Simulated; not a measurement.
A basis-limit estimate, worked out

The pair of N2 (SMILES N#N, atoms 1–2) and CH2O2 (SMILES OC=O, atoms 3–7), both closed shells, in one local arrangement (a lower one may exist), relaxed at PBE0-D4/def2-TZVP:

```
7
angstrom
N 0.1180 -0.1118 -2.2538
N 0.5839 -0.6431 -3.0819
O -0.7132 0.8219 0.6656
C -0.0042 -0.0115 1.4257
O 0.7307 -0.8623 1.0186
H -0.5216 0.6088 -0.2624
H -0.1937 0.1978 2.4883
```

Both fragments are computed in the basis of the whole pair.

Basis: def2-TZVPPD and def2-QZVPPD; cores frozen in the correlated methods.

Energies in eV:

| quantity | pair | first fragment | second fragment |
| --- | --- | --- | --- |
| Hartree–Fock, triple zeta (X = 3) | -8104.70767 | -2965.77084 | -5138.92066 |
| Hartree–Fock, quadruple zeta (X = 4) | -8105.03713 | -2965.88478 | -5139.13570 |
| MP2 correlation, X = 3 | -27.31855 | -10.10978 | -17.14252 |
| MP2 correlation, X = 4 | -29.23453 | -10.77364 | -18.39110 |
| CCSD(T) correlation, X = 3 | -28.63914 | -10.58308 | -17.99564 |

Task: Work out the interaction energy at the basis limit: extrapolate Hartree–Fock as E(X) = E∞ + A exp(−7.88 √X) and the MP2 correlation as E(X) = E∞ + B X^−2.97 (the exponents that Neese and Valeev fitted for def2-TZVPP and QZVPP, reused here for the diffuse sets), then add CCSD(T) − MP2 in triple zeta.

Result: Each step is linear, so take the differences first (pair − first fragment − second fragment): Hartree–Fock -0.01617 (X = 3) and -0.01665 (X = 4); MP2 correlation -0.06625 and -0.06979; CCSD(T) correlation -0.06042.
Two points give E∞ = E(4) + w [E(4) − E(3)], with w = 1/(exp(7.88 (2 − √3)) − 1) = 0.1377 for Hartree–Fock and w = 1/((4/3)^2.97 − 1) = 0.7407 for the correlation.
Hartree–Fock: -0.01665 + 0.1377 × (-0.00048) = -0.0167 eV.
MP2 correlation: -0.06979 + 0.7407 × (-0.00354) = -0.0724 eV.
CCSD(T) − MP2: -0.06042 − (-0.06625) = 0.0058 eV.
Sum: -0.0167 + (-0.0724) + 0.0058 = -0.0833 eV, or -1.92 kcal/mol. Plain CCSD(T) in triple zeta gives -0.0766 eV, so the larger basis shifts the result by -0.0067 eV.

The T1 diagnostic stays at or below 0.017.

For scale, one of the runs: CCSD(T)/def2-TZVPPD, 225 basis functions, launched by `dft run in.yaml --threads 4 --pin off --events-out ev --progress --plain --max-ram 9574MiB`. Time: 26 s of wall clock on 4 CPU threads of an Intel Xeon 6975P-C; the host was shared. Peak host memory: 4.3 GiB.
